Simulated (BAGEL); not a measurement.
**C5H8 (1,1-dimethylallene) at RI-MP2/def2-SVP (density fitting with cc-pvqz-jkfit)**

What is the energy change on altering one bond length of C5H8 (1,1-dimethylallene) at RI-MP2/def2-SVP (density fitting with cc-pvqz-jkfit)? 

Program for the calculation: BAGEL 1.2.2.

1 further run of the same task is left out (it didn't finish).

**1. The structure to begin with**

The species is C5H8 (13 atoms), meant as a singlet with charge 0. SMILES: `C=C=C(C)C`. The coordinates come from a PBE0-D4/def2-TZVP relaxation.

Bond lengths: C1–C2 1.301 Å, C2–C3 1.304 Å, C3–C4 1.501 Å, C3–C5 1.501 Å, C1–H6 1.086 Å, C1–H7 1.086 Å, C4–H8 1.095 Å, C4–H9 1.089 Å, C4–H10 1.095 Å, C5–H11 1.095 Å, C5–H12 1.095 Å, C5–H13 1.089 Å. Some angles: C1–C2–C3 180.0°, C2–C3–C4 121.6°, C2–C3–C5 121.6°, C4–C3–C5 116.8°, C2–C1–H6 121.4°, C2–C1–H7 121.4°, C3–C4–H8 110.4°, C3–C4–H9 111.7°, C3–C4–H10 110.4°, C3–C5–H11 110.4°.

**2. A single-point energy at RI-MP2/def2-SVP (density fitting with cc-pvqz-jkfit)**

Input file input.json:

```json
{ "bagel": [

{
  "title": "molecule",
  "basis": "svp",
  "df_basis": "cc-pvqz-jkfit",
  "angstrom": true,
  "geometry": [
    { "atom": "C", "xyz": [   -1.820820,    0.665170,   -1.416290 ] },
    { "atom": "C", "xyz": [   -0.833910,    0.304840,   -0.648500 ] },
    { "atom": "C", "xyz": [    0.155090,   -0.056520,    0.120770 ] },
    { "atom": "C", "xyz": [    0.831080,    0.916070,    1.043000 ] },
    { "atom": "C", "xyz": [    0.672960,   -1.465510,    0.126930 ] },
    { "atom": "H", "xyz": [   -2.851840,    0.603780,   -1.080100 ] },
    { "atom": "H", "xyz": [   -1.649170,    1.040300,   -2.421080 ] },
    { "atom": "H", "xyz": [    0.757220,    0.573430,    2.080400 ] },
    { "atom": "H", "xyz": [    0.391020,    1.910190,    0.974110 ] },
    { "atom": "H", "xyz": [    1.897460,    0.989890,    0.805400 ] },
    { "atom": "H", "xyz": [    0.590230,   -1.898640,    1.129240 ] },
    { "atom": "H", "xyz": [    1.733980,   -1.483800,   -0.143160 ] },
    { "atom": "H", "xyz": [    0.126690,   -2.099200,   -0.570700 ] }
  ]
},
{ "title": "hf" },
{ "title": "mp2", "ncore": 5 }

]}
```

Launch:

```
$ BAGEL_NUM_THREADS=1 BAGEL input.json > input.out
```

What it wrote:

```text
* using 1 threads per process

  ===============================================================
  ===============================================================

  *** Geometry ***

  { "atom" : "C", "xyz" : [     -3.440851,      1.256989,     -2.676400 ] },
  { "atom" : "C", "xyz" : [     -1.575862,      0.576064,     -1.225487 ] },
  { "atom" : "C", "xyz" : [      0.293078,     -0.106807,      0.228222 ] },
  { "atom" : "C", "xyz" : [      1.570514,      1.731121,      1.970984 ] },
  { "atom" : "C", "xyz" : [      1.271710,     -2.769413,      0.239863 ] },
  { "atom" : "H", "xyz" : [     -5.389197,      1.140979,     -2.041093 ] },
  { "atom" : "H", "xyz" : [     -3.116480,      1.965882,     -4.575178 ] },
  { "atom" : "H", "xyz" : [      1.430938,      1.083626,      3.931386 ] },
  { "atom" : "H", "xyz" : [      0.738921,      3.609736,      1.840801 ] },
  { "atom" : "H", "xyz" : [      3.585680,      1.870621,      1.521985 ] },
  { "atom" : "H", "xyz" : [      1.115373,     -3.587910,      2.133954 ] },
  { "atom" : "H", "xyz" : [      3.276747,     -2.803976,     -0.270533 ] },
  { "atom" : "H", "xyz" : [      0.239409,     -3.966913,     -1.078467 ] },

  Number of auxiliary basis functions:      938

  Since a DF basis is specified, we compute 2- and 3-index integrals:
    o Being stored without compression. Storage requirement is 0.091 GB

  Number of basis functions:      110
  Number of electrons      :       38

    * METHOD: MOLECULE                             1.17

  *** RHF ***

  === Nuclear Repulsion ===
   157.9181337097

      * DIIS with orbital gradients will be used.

  === RHF iteration (svp) ===
      0       -193.63386419          0.01245785           0.20
      1       -193.78094198          0.00479692           0.20
      2       -193.79761552          0.00132058           0.20
      3       -193.79927877          0.00043239           0.20
      4       -193.79942099          0.00007247           0.20
      5       -193.79943032          0.00001973           0.20
      6       -193.79943110          0.00000721           0.20
      7       -193.79943120          0.00000400           0.20
      8       -193.79943123          0.00000073           0.20
      9       -193.79943123          0.00000017           0.20
     10       -193.79943123          0.00000006           0.20
     11       -193.79943123          0.00000002           0.20
     12       -193.79943123          0.00000001           0.20
    * SCF iteration converged.

    * Permanent dipole moment:
           (   -0.191257,     0.069927,    -0.148665) a.u.

    * METHOD: HF                                   3.04

  *** RHF ***

  === Nuclear Repulsion ===
   157.9181337097

      * DIIS with orbital gradients will be used.

  === RHF iteration (svp) ===
      0       -193.79943123          0.00000000           0.20
    * SCF iteration converged.

    * Permanent dipole moment:
           (   -0.191256,     0.069926,    -0.148664) a.u.

  === DF-MP2 calculation ===

    * freezing 5 orbitals
    * 3-index integral transformation done
    * assembly done

      MP2 correlation energy:   -0.6789696434      0.18

      MP2 total energy:       -194.4784008753

    * METHOD: MP2                                  0.62

  ===============================================================
```

It took 5.1 s on 1 thread of Arm Neoverse V1, shared host; peak memory 0.26 GiB.

**3. The distorted shape at the same level**

Input file input.json:

```json
{ "bagel": [

{
  "title": "molecule",
  "basis": "svp",
  "df_basis": "cc-pvqz-jkfit",
  "angstrom": true,
  "geometry": [
    { "atom": "C", "xyz": [   -2.673888,    0.606116,   -1.226218 ] },
    { "atom": "C", "xyz": [   -1.686978,    0.245786,   -0.458428 ] },
    { "atom": "C", "xyz": [   -0.697978,   -0.115574,    0.310842 ] },
    { "atom": "C", "xyz": [   -0.021988,    0.857016,    1.233072 ] },
    { "atom": "C", "xyz": [   -0.180108,   -1.524564,    0.317002 ] },
    { "atom": "H", "xyz": [   -3.704908,    0.544726,   -0.890028 ] },
    { "atom": "H", "xyz": [   -2.502238,    0.981246,   -2.231008 ] },
    { "atom": "H", "xyz": [   -0.095848,    0.514376,    2.270472 ] },
    { "atom": "H", "xyz": [   -0.462048,    1.851136,    1.164182 ] },
    { "atom": "H", "xyz": [    1.897460,    0.989890,    0.805400 ] },
    { "atom": "H", "xyz": [   -0.262838,   -1.957694,    1.319312 ] },
    { "atom": "H", "xyz": [    0.880912,   -1.542854,    0.046912 ] },
    { "atom": "H", "xyz": [   -0.726378,   -2.158254,   -0.380628 ] }
  ]
},
{
  "title": "hf"
},
{
  "title": "mp2",
  "ncore": 5
}

]}
```

Launch:

```
$ BAGEL_NUM_THREADS=1 BAGEL input.json > input.out
```

What it wrote:

```text
* using 1 threads per process

  ===============================================================
  ===============================================================

  *** Geometry ***

  { "atom" : "C", "xyz" : [     -5.052916,      1.145393,     -2.317216 ] },
  { "atom" : "C", "xyz" : [     -3.187926,      0.464468,     -0.866303 ] },
  { "atom" : "C", "xyz" : [     -1.318987,     -0.218403,      0.587406 ] },
  { "atom" : "C", "xyz" : [     -0.041551,      1.619526,      2.330168 ] },
  { "atom" : "C", "xyz" : [     -0.340355,     -2.881008,      0.599047 ] },
  { "atom" : "H", "xyz" : [     -7.001261,      1.029383,     -1.681909 ] },
  { "atom" : "H", "xyz" : [     -4.728545,      1.854286,     -4.215994 ] },
  { "atom" : "H", "xyz" : [     -0.181126,      0.972030,      4.290570 ] },
  { "atom" : "H", "xyz" : [     -0.873144,      3.498140,      2.199985 ] },
  { "atom" : "H", "xyz" : [      3.585680,      1.870621,      1.521985 ] },
  { "atom" : "H", "xyz" : [     -0.496692,     -3.699505,      2.493138 ] },
  { "atom" : "H", "xyz" : [      1.664682,     -2.915572,      0.088651 ] },
  { "atom" : "H", "xyz" : [     -1.372655,     -4.078509,     -0.719283 ] },

  Number of auxiliary basis functions:      938

  Since a DF basis is specified, we compute 2- and 3-index integrals:
    o Being stored without compression. Storage requirement is 0.091 GB

  Number of basis functions:      110
  Number of electrons      :       38

    * METHOD: MOLECULE                             1.17

  *** RHF ***

  === Nuclear Repulsion ===
   155.5621390681

      * DIIS with orbital gradients will be used.

  === RHF iteration (svp) ===
      0       -193.46993577          0.01276563           0.21
      1       -193.62853324          0.00618729           0.20
      2       -193.65762995          0.00165275           0.21
      3       -193.66068753          0.00064487           0.21
      4       -193.66106382          0.00012818           0.21
      5       -193.66110158          0.00004334           0.21
      6       -193.66110457          0.00002128           0.20
      7       -193.66110526          0.00000490           0.20
      8       -193.66110531          0.00000165           0.20
      9       -193.66110531          0.00000073           0.21
     10       -193.66110531          0.00000031           0.21
     11       -193.66110531          0.00000012           0.21
     12       -193.66110531          0.00000004           0.20
     13       -193.66110531          0.00000002           0.21
     14       -193.66110531          0.00000001           0.21
    * SCF iteration converged.

    * Permanent dipole moment:
           (    0.575207,     0.156677,    -0.080406) a.u.

    * METHOD: HF                                   3.52

  *** RHF ***

  === Nuclear Repulsion ===
   155.5621390681

      * DIIS with orbital gradients will be used.

  === RHF iteration (svp) ===
      0       -193.66110531          0.00000000           0.20
    * SCF iteration converged.

    * Permanent dipole moment:
           (    0.575207,     0.156677,    -0.080406) a.u.

  === DF-MP2 calculation ===

    * freezing 5 orbitals
    * 3-index integral transformation done
    * assembly done

      MP2 correlation energy:   -0.6902382263      0.19

      MP2 total energy:       -194.3513435407

    * METHOD: MP2                                  0.63

  ===============================================================
```

Run time: 5.7 s. Hardware: 1 thread of Arm Neoverse V1, shared host; peak memory 0.26 GiB.

**4. Summary of results**

Level: RI-MP2/def2-SVP (density fitting with cc-pvqz-jkfit), 5 core orbitals frozen.

| quantity | value |
| --- | --- |
| first shape: total energy | -194.47840 Eh |
| first shape: correlation energy (5 core orbitals frozen) | -679.0 mEh |
| distorted shape: total energy | -194.35134 Eh |
| distorted shape: correlation energy (5 core orbitals frozen) | -690.2 mEh |
| energy change with the C4–H10 bond stretched from 1.095 to 1.971 Å | 3.457 eV |

What this shows: One bond (distorted shape) is far stretched, which a spin-restricted single reference describes badly; perturbation theory on it can break down and give far too much correlation. With the C4–H10 bond stretched from 1.095 to 1.971 Å the energy rises by 3.46 eV (334 kJ/mol). The first shape isn't relaxed at this level, so the change isn't measured from a minimum. A restricted reference can't describe the breaking bond well at this length.
